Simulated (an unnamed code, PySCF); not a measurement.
System: C3H6O2 (charge 0, singlet). 
Structure (B3LYP-D3(BJ)/def2-TZVP (unnamed code) minimum search):
SMILES: CCC(O)=O
```xyz
11

C     -1.9343     0.0872     0.3554
C     -0.7544     0.3524    -0.5673
C      0.5650    -0.0805     0.0182
O      0.7311    -0.5879     1.0962
O      1.5915     0.1712    -0.8309
H     -1.8180     0.6163     1.3009
H     -2.0216    -0.9749     0.5833
H     -2.8622     0.4170    -0.1129
H     -0.8697    -0.1616    -1.5256
H     -0.6681     1.4140    -0.8150
H      2.4015    -0.1308    -0.3911
```


Property: enthalpy of formation at 298 K (from the atomisation energy, B3LYP-D3(BJ)/def2-TZVP harmonic zero-point and thermal terms from PySCF, and the atoms' enthalpies of formation in the G2/97 table; no spin-orbit terms, and no core term in the frozen-core levels), in kcal/mol. Cores are frozen in the correlated levels unless marked. UHF or UKS for open shells. Spin-orbit coupling is left out. Non-relativistic. The coupled-cluster limit lacks core correlation, which all-electron functionals hold. CBS marks a two-point X^-3 extrapolation of the correlation energy; Hartree-Fock from the larger set. The bracket is a focal-point correction in the basis named.

Measured: -108.9 kcal/mol (CRC Handbook, as tabulated in the package chemicals); it holds spin-orbit and relativistic effects, and any other conformers, which these rows lack, and core correlation, which the frozen-core levels lack. This is an older compilation, not checked against later work.

| level | program | enthalpy of formation at 298 K (kcal/mol) | error against measurement |
|---|---|---|---|
| HF/aug-cc-pVQZ | unnamed code | 201.2 | 310.1 |
| SVWN5/def2-TZVPD | unnamed code | -282.6 | -173.7 |
| PBE/def2-TZVPD | unnamed code | -135.2 | -26.3 |
| PBE-D3(BJ)/def2-TZVPD | unnamed code + dftd3 | -139.6 | -30.7 |
| B97M-V/def2-TZVPD | unnamed code | -106.0 | 2.9 |
| B3LYP-D4/def2-TZVPD | unnamed code + dftd4 | -105.1 | 3.8 |
| PBE0-D3(BJ)/def2-TZVP | unnamed code + dftd3 | -112.2 | -3.3 |
| PBE0/def2-TZVP | unnamed code | -108.6 | 0.3 |
| PBE0/def2-QZVPP | unnamed code | -110.5 | -1.6 |
| TPSSh-D4/def2-TZVPD | PySCF + dftd4 | -103.5 | 5.4 |
| M06-2X/def2-TZVPD | PySCF | -107.4 | 1.5 |
| LC-wPBE/def2-TZVPD | unnamed code | -108.0 | 0.9 |
| B2PLYP-D3(BJ)/def2-TZVPD | unnamed code + dftd3 | -97.5 | 11.4 |
| CCSD/aug-cc-pVTZ | unnamed code | -66.1 | 42.8 |
| RI-MP2/CBS(aug-cc-pVTZ,aug-cc-pVQZ)+[CCSD(T)-MP2]/aug-cc-pVTZ | unnamed code | -107.5 | 1.4 |
